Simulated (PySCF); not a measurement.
**Atomic charges against the basis set**

C3H3N3.
Bonds: C1–C2 (aromatic), C2–N3 (aromatic), N3–N4 (aromatic), N4–C5 (aromatic), C5–N6 (aromatic), C1–N6 (aromatic). Hydrogens: H7 on C1; H8 on C2; H9 on C5.

PBE0 throughout (PySCF), one geometry, spherical d and f functions. Isolated species at its PBE0-D3(BJ)/def2-SVP geometry, gas phase. The first 7 of 9 kinds of atom are listed.

Mulliken charges (e):

| basis | functions | C1 | C2 | N3 | N4 | C5 | N6 | H7 |
| --- | --- | --- | --- | --- | --- | --- | --- | --- |
| pcSseg-0 | 60 | +0.072 | +0.016 | -0.310 | -0.332 | +0.317 | -0.605 | +0.279 |
| cc-pVDZ | 99 | +0.096 | +0.060 | -0.121 | -0.156 | +0.174 | -0.205 | +0.047 |
| pcSseg-1 | 117 | +0.110 | +0.049 | -0.198 | -0.240 | +0.264 | -0.386 | +0.131 |
| aug-cc-pVDZ | 165 | +0.454 | +0.874 | -0.455 | -0.205 | +0.528 | -0.312 | -0.328 |
| cc-pVTZ | 222 | -0.032 | -0.072 | -0.082 | -0.103 | +0.031 | -0.157 | +0.140 |
| IGLO-III | 240 | +0.100 | +0.086 | -0.206 | -0.185 | +0.201 | -0.352 | +0.112 |

IAO charges (e):

```tsv
basis	functions	C1	C2	N3	N4	C5	N6	H7
pcSseg-0	60	-0.019	-0.070	-0.117	-0.160	+0.068	-0.239	+0.174
cc-pVDZ	99	-0.002	-0.058	-0.117	-0.164	+0.093	-0.256	+0.164
pcSseg-1	117	0.000	-0.058	-0.120	-0.169	+0.095	-0.262	+0.168
aug-cc-pVDZ	165	+0.001	-0.057	-0.123	-0.173	+0.098	-0.267	+0.170
cc-pVTZ	222	+0.001	-0.057	-0.121	-0.171	+0.098	-0.266	+0.169
IGLO-III	240	+0.002	-0.057	-0.123	-0.173	+0.099	-0.268	+0.171
```

Hirshfeld charges (e):

| basis | functions | C1 | C2 | N3 | N4 | C5 | N6 | H7 |
| --- | --- | --- | --- | --- | --- | --- | --- | --- |
| pcSseg-0 | 60 | +0.039 | +0.012 | -0.084 | -0.104 | +0.074 | -0.138 | +0.066 |
| cc-pVDZ | 99 | +0.037 | +0.009 | -0.077 | -0.100 | +0.073 | -0.133 | +0.064 |
| pcSseg-1 | 117 | +0.041 | +0.014 | -0.086 | -0.107 | +0.079 | -0.145 | +0.068 |
| aug-cc-pVDZ | 165 | +0.039 | +0.011 | -0.086 | -0.108 | +0.076 | -0.145 | +0.072 |
| cc-pVTZ | 222 | +0.039 | +0.011 | -0.083 | -0.105 | +0.076 | -0.142 | +0.069 |
| IGLO-III | 240 | +0.039 | +0.012 | -0.086 | -0.107 | +0.075 | -0.144 | +0.071 |

Q: Which scheme is steadiest as the basis changes?

A: Largest range over the bases for any column: Hirshfeld 0.01 e, IAO 0.03 e, Mulliken 0.95 e. Hirshfeld charges move least and Mulliken charges most, counted in e.

Q: How much do the charges still move between the two largest bases, cc-pVTZ and IGLO-III?

A: At most, over all atoms: Mulliken 0.194 e, IAO 0.003 e, Hirshfeld 0.003 e.

Q: What do the same runs give for the total energy, the frontier levels and the dipole moment?

A: 
```
      basis  energy (Eh)  HOMO (eV)  LUMO (eV)  μ (D)
   pcSseg-0    -279.3075      -6.88      -2.44   3.02
    cc-pVDZ    -280.0242      -6.83      -1.94   2.48
   pcSseg-1    -279.9660      -7.10      -2.23   2.68
aug-cc-pVDZ    -280.0419      -7.10      -2.23   2.62
    cc-pVTZ    -280.0939      -7.02      -2.13   2.55
   IGLO-III    -280.1067      -7.13      -2.24   2.61
```

The dipole is fixed by the density alone, so its range of 0.54 D shows that the density itself changes with the basis, not only its division among atoms.

Wall-clock times with 9 atoms in the input: PBE0/pcSseg-0 NMR shielding, 3.7 s; PBE0/cc-pVDZ NMR shielding, 7.3 s; PBE0/aug-cc-pVDZ NMR shielding, 13 s; PBE0/pcSseg-1 NMR shielding, 15 s; PBE0/cc-pVTZ NMR shielding, 21 s; PBE0/IGLO-III NMR shielding, 24 s. They ran on one thread of Arm Neoverse N1 or Intel Xeon 6975P-C. Each time covers all that its run computed. The hosts were shared with other jobs.
